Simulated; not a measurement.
## Relative stability

Two relaxed structures of C3H6N (charge +1), closed shell (PBE0-D4/def2-TZVP; forces vanish, vibrations not checked).

A:

```xyz
10
angstrom
C -1.0220 1.5438 -0.9033
C -0.5724 0.4007 -0.4961
C -0.1511 -0.7651 -0.1126
N 0.9718 -0.8664 0.8463
H -0.6145 2.0208 -1.7900
H -1.8224 2.0508 -0.3721
H -0.5458 -1.7219 -0.4288
H 1.7636 -1.3792 0.4465
H 1.3010 0.0668 1.1053
H 0.6918 -1.3503 1.7049
```

B:

```
atom    x (Å)    y (Å)    z (Å)
  C1   1.0170  -0.8632   0.8846
  C2  -0.5824   0.4224  -0.5056
  C3  -0.1122  -0.6937  -0.0813
  N4  -1.0487   1.5084  -0.9253
  H5  -0.6860   1.9561  -1.7655
  H6  -1.8116   1.9829  -0.4450
  H7  -0.6064  -1.5811  -0.4835
  H8   1.7997  -1.4558   0.4059
  H9   1.4290   0.0879   1.2136
 H10   0.6552  -1.4244   1.7489
```

Program: an electronic-structure code. Basis: def2-TZVPP. Cores are frozen in the correlated methods. B3LYP uses VWN-RPA correlation.

Problem. Which structure is lower at CCSD(T), and by how much? (Judge from chemistry; the value comes from the calculation.)

Solution. By the calculation: B, by 24.2 kJ/mol (electronic energy, against the other). By their contacts, A is C₃H₆N ([CH2][C][CH][NH3]), total charge +1 and B is C₃H₆N ([CH3][CH][C][NH2]), total charge +1.

All methods give the same order:

```tsv
method	E(B) − E(A) (kJ/mol)
PBE-D4	-32.7
r2SCAN-D4	-34.3
PBE0-D4	-33.3
B3LYP-D4	-32.4
wB97M-V	-31.1
HF	-42.3
MP2	-22.6
CCSD	-26.4
CCSD(T)	-24.2
```

The T1 diagnostic stays at or below 0.015.

Labels in which every atom is bracketed show which atoms are joined, not bond orders.

For scale, one of the runs: CCSD(T)/def2-TZVPP, 208 basis functions, launched by `dft run in.yaml --threads 2 --pin off --events-out ev --progress --plain --max-ram 4352MiB`. Hardware: 2 CPU threads of an Arm Neoverse V2, shared host. Wall time 78 s; peak host memory 2.9 GiB.
